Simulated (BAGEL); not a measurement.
# HF/3-21G (density fitting with qzvpp-jkfit) run of C3H2FN (SMILES C=C(F)C#N)

What is the vertical ionisation energy of C3H2FN at HF/3-21G (density fitting with qzvpp-jkfit)? 

The calculation is run with BAGEL 1.2.2.

2 further runs of the same task are left out: 2 set aside as unsound or not needed.

## 1. The system as given

The species is C3H2FN (7 atoms), meant as a singlet with charge 0. As SMILES, `C=C(F)C#N`. Geometry: relaxed at GFN2-xTB.

Bond lengths: C1–C2 1.327 Å, C2–F3 1.346 Å, C2–C4 1.421 Å, C4–N5 1.145 Å, C1–H6 1.074 Å, C1–H7 1.076 Å. Angles: C1–C2–F3 121.3°, C1–C2–C4 124.0°, F3–C2–C4 114.6°, C2–C4–N5 179.4°, C2–C1–H6 120.6°, C2–C1–H7 120.9°, H6–C1–H7 118.5°.

## 2. The energy at HF/3-21G (density fitting with qzvpp-jkfit)

job.json

```json
{ "bagel" : [

{
  "title" : "molecule",
  "basis" : "3-21g",
  "df_basis" : "qzvpp-jkfit",
  "angstrom" : true,
  "geometry" : [
    { "atom" : "C", "xyz" : [       0.811480,      -0.135480,       0.675270 ] },
    { "atom" : "C", "xyz" : [      -0.170530,      -0.354170,      -0.189770 ] },
    { "atom" : "F", "xyz" : [      -0.473520,      -1.597990,      -0.604850 ] },
    { "atom" : "C", "xyz" : [      -0.979290,       0.671270,      -0.750470 ] },
    { "atom" : "N", "xyz" : [      -1.623990,       1.504920,      -1.196950 ] },
    { "atom" : "H", "xyz" : [       1.043180,       0.862200,       0.998460 ] },
    { "atom" : "H", "xyz" : [       1.392680,      -0.950760,       1.068310 ] }
  ]
},

{
  "title" : "hf"
},

{
  "title" : "print",
  "file" : "orbitals.molden",
  "orbitals" : true
}

]}
```

On the command line:

```bash
$ BAGEL_NUM_THREADS=1 BAGEL job.json > job.out
```

What it wrote:

```text
* using 1 threads per process

  ===============================================================
  ===============================================================

  *** Geometry ***

  { "atom" : "C", "xyz" : [      1.533475,     -0.256020,      1.276075 ] },
  { "atom" : "C", "xyz" : [     -0.322255,     -0.669284,     -0.358613 ] },
  { "atom" : "F", "xyz" : [     -0.894823,     -3.019763,     -1.143001 ] },
  { "atom" : "C", "xyz" : [     -1.850590,      1.268516,     -1.418183 ] },
  { "atom" : "N", "xyz" : [     -3.068896,      2.843887,     -2.261908 ] },
  { "atom" : "H", "xyz" : [      1.971324,      1.629322,      1.886816 ] },
  { "atom" : "H", "xyz" : [      2.631784,     -1.796676,      2.018813 ] },

  Number of auxiliary basis functions:      415

  Since a DF basis is specified, we compute 2- and 3-index integrals:
    o Being stored without compression. Storage requirement is 0.008 GB

  Number of basis functions:       49
  Number of electrons      :       36

    * METHOD: MOLECULE                             0.36

  *** RHF ***

  === Nuclear Repulsion ===
   142.2618623966

      * DIIS with orbital gradients will be used.

  === RHF iteration (3-21g) ===
      0       -266.94480094          0.03100995           0.05
      1       -267.01475773          0.02728291           0.05
      2       -267.12816261          0.00300864           0.03
      3       -267.13056887          0.00139462           0.03
      4       -267.13097529          0.00024135           0.05
      5       -267.13100711          0.00008619           0.05
      6       -267.13101083          0.00002931           0.05
      7       -267.13101138          0.00001608           0.05
      8       -267.13101152          0.00001019           0.05
      9       -267.13101158          0.00000627           0.05
     10       -267.13101160          0.00000269           0.05
     11       -267.13101161          0.00000097           0.05
     12       -267.13101161          0.00000048           0.05
     13       -267.13101161          0.00000021           0.05
     14       -267.13101161          0.00000012           0.05
     15       -267.13101161          0.00000007           0.05
     16       -267.13101161          0.00000004           0.05
     17       -267.13101161          0.00000002           0.05
     18       -267.13101161          0.00000001           0.05
     19       -267.13101161          0.00000001           0.05
    * SCF iteration converged.

    * Permanent dipole moment:
           (   -1.012885,     0.226464,    -0.836160) a.u.

    * METHOD: HF                                   1.19

    * METHOD: PRINT                                0.01

  ===============================================================
```

Wall time 2.1 s (1 thread of Intel Xeon at 2.50GHz (Skylake/Cascade Lake), shared host).

## 3. The doublet cation at the same level

calc.json

```json
{ "bagel": [

{
  "title": "molecule",
  "basis": "3-21g",
  "df_basis": "qzvpp-jkfit",
  "angstrom": "true",
  "geometry": [
    { "atom": "C", "xyz": [    0.811480,   -0.135480,    0.675270 ] },
    { "atom": "C", "xyz": [   -0.170530,   -0.354170,   -0.189770 ] },
    { "atom": "F", "xyz": [   -0.473520,   -1.597990,   -0.604850 ] },
    { "atom": "C", "xyz": [   -0.979290,    0.671270,   -0.750470 ] },
    { "atom": "N", "xyz": [   -1.623990,    1.504920,   -1.196950 ] },
    { "atom": "H", "xyz": [    1.043180,    0.862200,    0.998460 ] },
    { "atom": "H", "xyz": [    1.392680,   -0.950760,    1.068310 ] }
  ]
},
{
  "title": "uhf",
  "charge": 1,
  "nopen": 1
},
{
  "title": "print",
  "file": "orbitals.molden",
  "orbitals": "true"
}

]}
```

On the command line:

```bash
$ BAGEL_NUM_THREADS=1 BAGEL calc.json > calc.out
```

What it wrote:

```text
* using 1 threads per process

  ===============================================================
  ===============================================================

  *** Geometry ***

  { "atom" : "C", "xyz" : [      1.533475,     -0.256020,      1.276075 ] },
  { "atom" : "C", "xyz" : [     -0.322255,     -0.669284,     -0.358613 ] },
  { "atom" : "F", "xyz" : [     -0.894823,     -3.019763,     -1.143001 ] },
  { "atom" : "C", "xyz" : [     -1.850590,      1.268516,     -1.418183 ] },
  { "atom" : "N", "xyz" : [     -3.068896,      2.843887,     -2.261908 ] },
  { "atom" : "H", "xyz" : [      1.971324,      1.629322,      1.886816 ] },
  { "atom" : "H", "xyz" : [      2.631784,     -1.796676,      2.018813 ] },

  Number of auxiliary basis functions:      415

  Since a DF basis is specified, we compute 2- and 3-index integrals:
    o Being stored without compression. Storage requirement is 0.008 GB

  Number of basis functions:       49
  Number of electrons      :       36

    * METHOD: MOLECULE                             0.25

  *** Open-shell HF ***

  === Nuclear Repulsion ===
   142.2618623966

      * DIIS with orbital gradients will be used.

  === UHF iteration (3-21g) ===
      0       -266.50820003          0.06918242           0.09
      1       -266.59013168          0.06431295           0.10
      2       -266.60087488          0.06518905           0.09
      3       -266.76170451          0.00402943           0.09
      4       -266.76308922          0.00167964           0.09
      5       -266.76383018          0.00054865           0.09
      6       -266.76421691          0.00032958           0.09
      7       -266.76457017          0.00030532           0.09
      8       -266.76488172          0.00027381           0.09
      9       -266.76519618          0.00026558           0.07
     10       -266.76594625          0.00016866           0.07
     11       -266.76616800          0.00010840           0.09
     12       -266.76633761          0.00006441           0.08
     13       -266.76637664          0.00004117           0.07
     14       -266.76645022          0.00002879           0.09
     15       -266.76649299          0.00002284           0.09
     16       -266.76654268          0.00001578           0.09
     17       -266.76655739          0.00001010           0.11
     18       -266.76656147          0.00000388           0.11
     19       -266.76656156          0.00000148           0.12
     20       -266.76656157          0.00000086           0.11
     21       -266.76656157          0.00000024           0.12
     22       -266.76656157          0.00000009           0.11
     23       -266.76656157          0.00000006           0.10
     24       -266.76656157          0.00000005           0.10
     25       -266.76656157          0.00000004           0.08
     26       -266.76656157          0.00000003           0.09
     27       -266.76656157          0.00000002           0.08
     28       -266.76656157          0.00000002           0.08
     29       -266.76656157          0.00000001           0.07
    * SCF iteration converged.

    * S^2 (UHF) is 0.9132

    * Permanent dipole moment:
           (   -1.699557,    -0.068461,    -1.458963) a.u.

    * METHOD: UHF                                  2.95

    * METHOD: PRINT                                0.00

  ===============================================================
```

It took 3.9 s on 1 thread of Intel Xeon at 2.50GHz (Skylake/Cascade Lake), shared host.

## 4. Results

Level: HF/3-21G (density fitting with qzvpp-jkfit).

| quantity | value |
| --- | --- |
| singlet C3H2FN: total energy | -267.13101 Eh |
| singlet C3H2FN: dipole moment | 3.39 D |
| singlet C3H2FN: HOMO energy | -10.97 eV |
| singlet C3H2FN: LUMO energy | 2.46 eV |
| singlet C3H2FN: HOMO–LUMO gap | 13.43 eV |
| doublet cation: total energy | -266.76656 Eh |
| doublet cation: ⟨S²⟩ | 0.913 |
| vertical ionisation energy (to the doublet cation) | 9.917 eV |

What this shows: Removing an electron at fixed nuclei costs 9.92 eV (229 kcal/mol). −ε(HOMO) before ionisation, 10.97 eV, is 1.06 eV above this ionisation energy. ⟨S²⟩ (doublet cation) is 0.91 where a pure doublet has 0.75: the reference is spin-contaminated.
